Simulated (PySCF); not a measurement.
**Telling isomers of C$_{4}$H$_{7}$N apart by NMR**

Method: PBE0-D3(BJ)/def2-SVP geometry, J couplings at B3LYP/pcJ-1 (spin–dipole term left out of most H,H and C,H couplings), NMR shieldings at PBE0/pcSseg-1/GIAO, in PySCF 2.14 (a single conformation, non-relativistic, gas phase, averaged over atoms made equivalent by symmetry, fast rotation or ring inversion).

References, each an isolated molecule treated in the same way: 1H and 13C against TMS. Multiplet labels drop J under 1 Hz and among equivalent protons, and merge close values. Unscaled 3J(H,H) run several per cent high. Shifts are as computed. Against solution values, carbons near 30 ppm lie about +2 ppm off and those near 130 ppm about +5 ppm. Of 1211 compounds with measured shifts, 218 miss one by over three times the rms of a fit or turn the order of signals round; such compounds aren't used in these exercises. OH and NH positions are gas-phase values without hydrogen bonding to other molecules.

(1) Tabulate the signals of `N[C@@H]1[C@H]2C[C@@H]12`, `CC1=N[C@H]1C`, `CCC1=NC1` and their relative energies.

(2) What is the quickest way to tell CC1=N[C@H]1C from CCC1=NC1?

(3) What is the quickest way to tell N[C@@H]1[C@H]2C[C@@H]12 from CC1=N[C@H]1C?

(4) What is the quickest way to tell N[C@@H]1[C@H]2C[C@@H]12 from CCC1=NC1?

Results:

(1) 
```json
{"SMILES": "N[C@@H]1[C@H]2C[C@@H]12", "carbon types": "3×CH 1×CH2", "δC": "54.8, 20.0, 2.8", "δH": "1.74 (d, 1H), 1.14 (d, 2H), 0.98 (t, 1H), 0.41 (br s, 2H), 0.20 (d, 1H)", "E rel. (kcal/mol)": "12.8"}
{"SMILES": "CC1=N[C@H]1C", "carbon types": "1×C 1×CH 2×CH3", "δC": "181.2, 29.0, 21.6, 15.4", "δH": "2.41 (s, 3H), 1.56 (q, 1H), 1.11 (d, 3H)", "E rel. (kcal/mol)": "0.0"}
{"SMILES": "CCC1=NC1", "carbon types": "1×C 2×CH2 1×CH3", "δC": "176.1, 24.5, 20.5, 10.7", "δH": "2.65 (q, 2H), 1.26 (t, 3H), 1.26 (s, 2H)", "E rel. (kcal/mol)": "4.0"}
```

Energies are electronic energies at PBE0/pcSseg-1 on these geometries, without zero-point or thermal terms, each for the one conformer computed, which needn't be the lowest.

(2) Both give the same number of carbon signals, but DEPT or the intensities differ. The first has a three-membered-ring carbon (CH) at 29.0 ppm, the second an sp3 CH2 at 24.5 ppm. Their most deshielded carbons lie at 181.2 and 176.1 ppm.

(3) Count the carbon signals: 3 against 4. The first has a three-membered-ring carbon (CH2) at 20.0 ppm, the second a C=N carbon (C) at 181.2 ppm. Their most deshielded carbons lie at 54.8 and 181.2 ppm. In the proton spectra the most deshielded non-exchanging signals are 1.74 (d, J = 1.4 Hz, 1H) and 2.41 (s, 3H).

(4) Count the carbon signals: 3 against 4. The first has a three-membered-ring carbon (CH) at 54.8 ppm, the second a C=N carbon (C) at 176.1 ppm. In the proton spectra the most deshielded non-exchanging signals are 1.74 (d, J = 1.4 Hz, 1H) and 2.65 (q, J = 8.7 Hz, 2H).

Wall-clock times with 12 atoms in the input: PBE0/pcSseg-1 NMR shielding (3 runs), 7.8 to 12 s each; B3LYP/pcJ-1 indirect spin-spin coupling (3 runs), 19 to 30 s each. They ran on one thread of Arm Neoverse V2 (where recorded). Each time covers all that its run computed. Some hosts were shared with other jobs, which can slow a run.
